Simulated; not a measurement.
Results of r²SCAN (plane waves, PAW) for hcp Cd.

Numerical settings: plane-wave cutoff 600 eV, 24×24×12 k mesh (along the axes of the cell as run), Fermi–Dirac smearing of the program's default width, scalar-relativistic PAW data made under PBE.

Computed at the level's own relaxed cell.

Hill averages of the elastic tensor: K = 48.6 GPa, G = 24.7 GPa. Volume 21.985 Å³/atom, mean atomic mass 112.411 u.

Question: Work out the density, the sound velocities of a polycrystal and the elastic Debye temperature, and Pugh's ratio at this level.

Answer: ρ = 1.66054 × 112.411/21.985 = 8.490 g/cm³. v_l = √[(K + 4G/3)/ρ] = 3.099 km/s and v_t = √(G/ρ) = 1.706 km/s. The mean follows from 3/v_m³ = 1/v_l³ + 2/v_t³: v_m = 1.901 km/s. Θ_D = (ħ/k_B) v_m (6π²/V)^(1/3) = 76.38 K Å s/km × 1.901 × 1.3914 Å⁻¹ = 202 K, counting all atoms of the cell. K/G = 1.97, to be set beside Pugh's rough bound of 1.75 between brittle and ductile metals.
